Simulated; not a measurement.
LuBrO:
```xyz
6
Lattice="3.7809 0.0000 0.0000 0.0000 3.7809 0.0000 0.0000 0.0000 9.4472" Properties=species:S:1:pos:R:3 pbc="T T T"
Lu     0.0000     1.8904     3.6099
Lu     1.8904     0.0000     5.8372
Br     1.8904     0.0000     1.9250
Br     0.0000     1.8904     7.5222
O      0.0000     0.0000     4.7236
O      1.8904     1.8904     4.7236
```

Relaxed with PBE. Special points in fractions of this cell's reciprocal vectors: Γ (0.000, 0.000, 0.000); X (0.000, 0.500, 0.000); M (0.500, 0.500, 0.000); Z (0.000, 0.000, 0.500); R (0.000, 0.500, 0.500); A (0.500, 0.500, 0.500).

Q: List the band energies nearest the valence-band maximum at these points for plane-wave PAW PBE.

A: In eV from the valence-band maximum; about four levels below and three above (degenerate sets whole), none deeper than 8.9 eV; points with the same levels are listed once.

| k | below | above |
|---|---|---|
| Γ | -0.45 -0.45 -0.13 0.00 0.00 | 4.30 4.41 5.71 |
| X | -0.81 -0.81 -0.16 -0.16 | 5.74 5.74 6.10 6.10 |
| M | -0.58 -0.58 -0.51 -0.51 | 5.02 5.02 6.43 6.43 |
| Z | -0.40 -0.40 -0.03 -0.03 | 4.36 4.72 5.74 |
| R | -0.71 -0.71 -0.16 -0.16 | 5.69 5.69 6.20 6.20 |
| A | -0.57 -0.57 -0.51 -0.51 | 5.03 5.03 6.31 6.31 |

Space group P4/nmm. A phase with this formula and space group has been measured at room temperature (as given in COD 2214421: Acta Crystallographica Section E 63, i156 (2007)). Symmetry was held in the PBE relaxation; its stability against distortions is not shown here. The volume lies 14 % above the measured one (room temperature; 293 K; as given in COD 2214421: Acta Crystallographica Section E 63, i156 (2007)). A crystal of weakly bound layers computed without a dispersion correction: the cell and the soft elastic constants depend strongly on that. Spin–orbit coupling is left out wherever it is not named.

Potentials: the later of the program's two PAW sets.
